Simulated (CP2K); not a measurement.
# PBE-D2/pob-TZVP (ngrids 5) run of SF4 (sulfur tetrafluoride)

Aim: the energy difference between two shapes of SF4 (sulfur tetrafluoride) at PBE-D2/pob-TZVP (ngrids 5), from 2 runs. 

Program for the calculation: CP2K 2026.2.

1 further run of the same task is left out (set aside as unsound or not needed). Runs told in other sessions of the task aren't counted.

### 1 The system as given

The species is SF4 (5 atoms), meant as a singlet with charge 0. SMILES: `FS(F)(F)F`. Geometry: relaxed at PBE0-D4/def2-TZVP.

Bond lengths: F1–S2 1.553 Å, S2–F3 1.649 Å, S2–F4 1.649 Å, S2–F5 1.553 Å. Angles: F1–S2–F3 87.6°, F1–S2–F4 87.6°, F1–S2–F5 101.3°, F3–S2–F4 172.5°, F3–S2–F5 87.6°, F4–S2–F5 87.6°.

### 2 Energy and one-electron properties at PBE-D2/pob-TZVP (ngrids 5)

The input, molecule.xyz:

```xyz
5

F     -0.561200    -0.228000     1.172800
S      0.064000    -0.357400    -0.243000
F      1.536700    -0.462000     0.491400
F     -1.440100    -0.077300    -0.858200
F      0.400600     1.124600    -0.563100
```

The input, gas.inp:

```
&FORCE_EVAL
  METHOD QUICKSTEP
  &DFT
    BASIS_SET_FILE_NAME BASIS_pob
    POTENTIAL_FILE_NAME POTENTIAL
    &QS
      METHOD GAPW
      EPS_DEFAULT 1.0E-10
    &END QS
    &MGRID
      CUTOFF 250
      REL_CUTOFF 40
      NGRIDS 5
    &END MGRID
    # no periodic images
    &POISSON
      PERIODIC NONE
      POISSON_SOLVER MULTIPOLE
    &END POISSON
    &SCF
      SCF_GUESS ATOMIC
      EPS_SCF 1.0E-06
      MAX_SCF 40
      &OT
        MINIMIZER DIIS
        PRECONDITIONER FULL_ALL
      &END OT
      &OUTER_SCF
        EPS_SCF 1.0E-06
        MAX_SCF 6
      &END OUTER_SCF
    &END SCF
    # exchange and correlation
    &XC
      &XC_FUNCTIONAL PBE
      &END XC_FUNCTIONAL
      &VDW_POTENTIAL
        POTENTIAL_TYPE PAIR_POTENTIAL
        &PAIR_POTENTIAL
          TYPE DFTD2
          REFERENCE_FUNCTIONAL PBE
          R_CUTOFF 15
        &END PAIR_POTENTIAL
      &END VDW_POTENTIAL
    &END XC
    &LOCALIZE
      METHOD CRAZY
      OPERATOR BERRY
      EPS_LOCALIZATION 1.0E-5
      &PRINT
        &WANNIER_CENTERS
          IONS+CENTERS T
          FILENAME =centres.xyz
        &END WANNIER_CENTERS
        &WANNIER_SPREADS
          FILENAME =spreads.txt
        &END WANNIER_SPREADS
      &END PRINT
    &END LOCALIZE
    &PRINT
      &MOMENTS
        PERIODIC F
        REFERENCE COM
        MAX_MOMENT 2
      &END MOMENTS
      &MO_CUBES
        NLUMO 3
        NHOMO -1
        WRITE_CUBE F
      &END MO_CUBES
      &HIRSHFELD OFF
      &END HIRSHFELD
      &EEQ_CHARGES ON
      &END EEQ_CHARGES
      &OVERLAP_CONDITION ON
      &END OVERLAP_CONDITION
    &END PRINT
  &END DFT
  &SUBSYS
    # box in angstrom
    &CELL
      ABC 10 8.6 9
      PERIODIC NONE
    &END CELL
    &TOPOLOGY
      COORD_FILE_NAME molecule.xyz
      COORD_FILE_FORMAT XYZ
      &CENTER_COORDINATES
      &END CENTER_COORDINATES
    &END TOPOLOGY
    &KIND F
      BASIS_SET pob-TZVP
      POTENTIAL ALL
    &END KIND
    &KIND S
      BASIS_SET pob-TZVP
      POTENTIAL ALL
    &END KIND
  &END SUBSYS
  # extra output
  &PRINT
    &FORCES ON
    &END FORCES
  &END PRINT
&END FORCE_EVAL

&GLOBAL
  PROJECT gas
  RUN_TYPE ENERGY_FORCE
  PRINT_LEVEL MEDIUM
&END GLOBAL
```

Run with:

```sh
OMP_NUM_THREADS=1 cp2k.psmp gas.inp > gas.out
```

Standard output:

```text
CP2K| version string:                                       CP2K version 2026.2
[...]
 GLOBAL| Method name                                                        CP2K
[...]
 GLOBAL| Run type                                                   ENERGY_FORCE
[...]
 DFT| Spin restricted Kohn-Sham (RKS) calculation                            RKS
 DFT| Multiplicity                                                             1
[...]
 DFT| Charge                                                                   0
[...]
 FUNCTIONAL| PBE:
[...]
 QS| Method:                                                                GAPW
[...]
 QS| Density cutoff [a.u.]:                                                125.0
[...]
 QS| Relative density cutoff [a.u.]:                                        20.0
[...]
                             - Atoms:                                          5
[...]
                             - Spherical basis functions:                     94
[...]
 Number of electrons:                                                         52
[...]
     1 OT DIIS     0.15E+00    0.8     0.27502407      -777.7915534830 -7.78E+02
[...]
     8 OT DIIS     0.15E+00    0.8     0.00000096      -797.0186574736 -4.87E-10
  *** SCF run converged in     8 steps ***
[...]
  Overlap energy of the core charge distribution:               0.00000006004242
  Self energy of the core charge distribution:               -590.19705086803276
  Core Hamiltonian energy:                                   -246.87898476876660
  Hartree energy:                                              79.40451180637915
  Exchange-correlation energy:                                -19.35346400160027
  Dispersion energy:                                           -0.00083997604813
[...]
                     Mulliken Population Analysis
 #  Atom  Element  Kind  Atomic population                           Net charge
       1     F        1          9.113482                             -0.113482
       2     S        2         15.303775                              0.696225
       3     F        1          9.234665                             -0.234665
       4     F        1          9.234707                             -0.234707
       5     F        1          9.113369                             -0.113369
 # Total charge                             52.000000                 -0.000000
[...]
  Dipole moment [Debye]
    X=  0.1038938E+00 Y= -0.5673921E+00 Z= -0.3905433E+00  Total=      0.6966002
  Quadrupole moment [Debye*Angstrom]
[...]
 HOMO - LUMO gap [eV] :    5.522861
[...]
 ENERGY| Total FORCE_EVAL ( QS ) energy [hartree]           -797.018657473589542
 FORCES| Atomic forces [hartree/bohr]
 FORCES|   Atom     x               y               z               |f|
 FORCES|      1 -2.66366685E-02  5.03582096E-03  6.01246914E-02   6.59533935E-02
 FORCES|      2  1.19900779E-02 -6.67241392E-02 -4.55004709E-02   8.16465895E-02
 FORCES|      3  3.81953324E-02 -5.39389755E-03  1.68969239E-02   4.21127485E-02
 FORCES|      4 -3.80073560E-02  4.42324679E-03 -1.75687712E-02   4.21044647E-02
 FORCES|      5  1.44626645E-02  6.27272959E-02 -1.39780337E-02   6.58731185E-02
 FORCES| Sum     4.05032540E-06  6.83269151E-05 -2.56606075E-05
 FORCES| Total atomic force                                       7.30988320E-05
[...]
```

It also wrote centres.xyz:

```text
31
 Particles+Wannier centers. Iteration:1_0
  F         4.3905000000        3.7407000000        5.5155000000
  S         5.0157000000        3.6113000000        4.0997000000
  F         6.4884000000        3.5067000000        4.8341000000
  F         3.5116000000        3.8914000000        3.4845000000
  F         5.3523000000        5.0933000000        3.7796000000
  X        -3.5116795374        3.7060504933       -3.9871166917
  X        -4.8593109503       -3.4032990086        3.8881107372
  X        -3.5116966499        3.5067129114       -4.1659462071
  X        -4.6477300113       -3.5068332432        3.7796318697
  X        -3.5514673625        3.2531237331       -4.0846162908
  X        -3.9187162347        3.5575187712       -4.3510410381
  X        -4.4067959771       -3.4849245729        3.8927067438
  X        -4.7470719482       -3.9465409488        3.8876640513
  X         4.4589378676        3.9863082523       -3.4846404084
  X        -3.3719819903        3.5300961961       -4.3938337634
  X        -4.6594666368       -3.5500546648        3.5228532372
  X         4.3905540038        3.7406869694       -3.4846266929
  X         4.5453412110        3.5750595580       -3.3498607467
  X        -4.9524434555        3.5924169704        4.2140495490
  X         4.5731351257        3.6899433185       -3.9076761206
  X        -4.9843043830        3.6113244962        4.0997164511
  X        -4.9210742713        3.7032598393        4.0552470006
  X        -4.9627714779        3.5145985592        4.0365133314
  X         4.1344833287        3.6855279686       -3.5383757296
  X         4.8984495372        3.6372163672        4.0947432679
  X        -4.9119279296        3.2088963923        3.8253152848
  X         3.9205329317        3.8388268986        3.6648833347
  X         3.4316682291        4.1191253246        3.6027679248
  X         3.5930588283        3.8947354039        3.2263121895
  X         3.5116971819        3.8913863573        3.4845443599
  X         3.4139675119        3.6553969998        3.5682312638
```

Wall time 45 s (1 thread of Arm Neoverse N1, shared host); peak memory 0.41 GiB.

Atomic charges (e):

| atom | Mulliken |
| --- | --- |
| F1 | -0.113 |
| S2 | +0.696 |
| F3 | -0.235 |
| F4 | -0.235 |
| F5 | -0.113 |

### 3 The distorted shape, same level

The input, molecule.xyz:

```xyz
5

F     -0.686893    -0.141478     1.098383
S      0.142511    -0.305604    -0.261297
F      1.398869    -0.368673     0.456117
F     -1.362294     0.016117    -0.797907
F      0.438824     1.205662    -0.573197
```

The input, qs.inp:

```
&GLOBAL
 PROJECT_NAME qs
 RUN_TYPE ENERGY_FORCE
 PRINT_LEVEL MEDIUM
&END GLOBAL
&FORCE_EVAL
 METHOD QUICKSTEP
 &DFT
  BASIS_SET_FILE_NAME BASIS_pob
  POTENTIAL_FILE_NAME POTENTIAL
  &QS
   METHOD GAPW
   EPS_DEFAULT 1.0E-10
  &END QS
  &MGRID
   CUTOFF 250
   REL_CUTOFF 40
   NGRIDS 5
  &END MGRID
  &POISSON
   PERIODIC NONE
   POISSON_SOLVER MULTIPOLE
  &END POISSON
  &SCF
   SCF_GUESS ATOMIC
   EPS_SCF 1.0E-06
   MAX_SCF 40
   &OT
    MINIMIZER DIIS
    PRECONDITIONER FULL_ALL
   &END OT
   &OUTER_SCF
    EPS_SCF 1.0E-06
    MAX_SCF 6
   &END OUTER_SCF
  &END SCF
  &XC
   &XC_FUNCTIONAL PBE
   &END XC_FUNCTIONAL
   &VDW_POTENTIAL
    POTENTIAL_TYPE PAIR_POTENTIAL
    &PAIR_POTENTIAL
     TYPE DFTD2
     REFERENCE_FUNCTIONAL PBE
     R_CUTOFF 15
    &END PAIR_POTENTIAL
   &END VDW_POTENTIAL
  &END XC
  &LOCALIZE
   METHOD CRAZY
   OPERATOR BERRY
   EPS_LOCALIZATION 1.0E-5
   &PRINT
    &WANNIER_CENTERS
     IONS+CENTERS T
     FILENAME =centres.xyz
    &END WANNIER_CENTERS
    &WANNIER_SPREADS
     FILENAME =spreads.txt
    &END WANNIER_SPREADS
   &END PRINT
  &END LOCALIZE
  &PRINT
   &MOMENTS
    PERIODIC F
    REFERENCE COM
    MAX_MOMENT 2
   &END MOMENTS
   &MO_CUBES
    NLUMO 3
    NHOMO -1
    WRITE_CUBE F
   &END MO_CUBES
   &HIRSHFELD OFF
   &END HIRSHFELD
   &EEQ_CHARGES ON
   &END EEQ_CHARGES
   &OVERLAP_CONDITION ON
   &END OVERLAP_CONDITION
  &END PRINT
 &END DFT
 &SUBSYS
  &CELL
   ABC 9.8 8.6 8.9
   PERIODIC NONE
  &END CELL
  &TOPOLOGY
   COORD_FILE_NAME molecule.xyz
   COORD_FILE_FORMAT XYZ
   &CENTER_COORDINATES
   &END CENTER_COORDINATES
  &END TOPOLOGY
  &KIND F
   BASIS_SET pob-TZVP
   POTENTIAL ALL
  &END KIND
  &KIND S
   BASIS_SET pob-TZVP
   POTENTIAL ALL
  &END KIND
 &END SUBSYS
 &PRINT
  &FORCES ON
  &END FORCES
 &END PRINT
&END FORCE_EVAL
```

Run with:

```sh
OMP_NUM_THREADS=1 cp2k.psmp -i qs.inp -o qs.out
```

Standard output, cut to the lines that bear on the results:

```text
CP2K| version string:                                       CP2K version 2026.2
[...]
 GLOBAL| Method name                                                        CP2K
[...]
 GLOBAL| Run type                                                   ENERGY_FORCE
[...]
 DFT| Spin restricted Kohn-Sham (RKS) calculation                            RKS
 DFT| Multiplicity                                                             1
[...]
 DFT| Charge                                                                   0
[...]
 FUNCTIONAL| PBE:
[...]
 QS| Method:                                                                GAPW
[...]
 QS| Density cutoff [a.u.]:                                                125.0
[...]
 QS| Relative density cutoff [a.u.]:                                        20.0
[...]
                             - Atoms:                                          5
[...]
                             - Spherical basis functions:                     94
[...]
 Number of electrons:                                                         52
[...]
     1 OT DIIS     0.15E+00    0.8     0.22439914      -782.6395958112 -7.83E+02
[...]
     8 OT DIIS     0.15E+00    0.9     0.00000059      -796.9682498689 -8.08E-11
  *** SCF run converged in     8 steps ***
[...]
  Overlap energy of the core charge distribution:               0.00000042164416
  Self energy of the core charge distribution:               -590.19705086803276
  Core Hamiltonian energy:                                   -246.48550884450012
  Hartree energy:                                              79.15234361555638
  Exchange-correlation energy:                                -19.42129603552512
  Dispersion energy:                                           -0.00080749338587
[...]
                     Mulliken Population Analysis
 #  Atom  Element  Kind  Atomic population                           Net charge
       1     F        1          9.160744                             -0.160744
       2     S        2         15.379818                              0.620182
       3     F        1          9.078877                             -0.078877
       4     F        1          9.241332                             -0.241332
[...]
  Dipole moment [Debye]
    X=  0.1700391E+01 Y= -0.9734014E+00 Z= -0.6671322E-01  Total=      1.9604312
  Quadrupole moment [Debye*Angstrom]
[...]
 HOMO - LUMO gap [eV] :    5.367718
[...]
 ENERGY| Total FORCE_EVAL ( QS ) energy [hartree]           -796.968249868844964
[...]
```

It also wrote spreads.txt:

```text
26
1_0
     1      1.66709986      1.59644520
     2      1.40861822      1.36492994
     3      0.04592245      0.04587521
     4      0.04580550      0.04575837
     5      1.38809346      1.34579082
     6      1.48206673      1.43202956
     7      1.43574207      1.39034672
     8      1.36354411      1.32191532
     9      1.61392058      1.55251728
    10      1.51110786      1.46084866
    11      1.58784007      1.52912028
    12      0.19986144      0.19894336
    13      0.04579233      0.04574529
    14      1.34965346      1.30827831
    15      1.70723080      1.64092363
    16      0.01516645      0.01516128
    17      0.19944168      0.19854910
    18      0.20228588      0.20134371
    19      0.19895048      0.19807378
    20      1.37814456      1.33661735
    21      2.88101443      2.70341061
    22      1.66677630      1.60390507
    23      1.45897585      1.41178327
    24      1.49376952      1.44244180
    25      0.04574082      0.04569395
    26      1.54441737      1.49153466
 Total    27.9369822913   26.9279825353
```

It took 48 s on 1 thread of Arm Neoverse N1, shared host; peak memory 0.41 GiB.

Atomic charges (e):

| atom | Mulliken |
| --- | --- |
| F1 | -0.161 |
| S2 | +0.620 |
| F3 | -0.079 |
| F4 | -0.241 |
| F5 | -0.139 |

### 4 Results

At PBE-D2/pob-TZVP (ngrids 5):

| quantity | value |
| --- | --- |
| first shape: total energy | -797.01866 Eh |
| first shape: dipole moment | 0.70 D |
| first shape: HOMO energy | -8.27 eV |
| first shape: LUMO energy | -2.75 eV |
| first shape: HOMO–LUMO gap | 5.52 eV |
| first shape: dispersion energy | -2.21 kJ/mol |
| first shape: largest force on an atom | 4.198 eV/Å |
| distorted shape: total energy | -796.96825 Eh |
| distorted shape: dipole moment | 1.96 D |
| distorted shape: HOMO energy | -8.08 eV |
| distorted shape: LUMO energy | -2.71 eV |
| distorted shape: HOMO–LUMO gap | 5.37 eV |
| distorted shape: dispersion energy | -2.12 kJ/mol |
| distorted shape: largest force on an atom | 11.534 eV/Å |
| energy change with the atoms displaced | 1.372 eV |

In words: With the atoms displaced the energy rises by 1.37 eV (32 kcal/mol). The first shape isn't relaxed at this level, so the change isn't measured from a minimum. The largest force (first shape) is 4.20 eV/Å: too large for a shape near rest, so the state, the set-up or the gradient is in doubt.
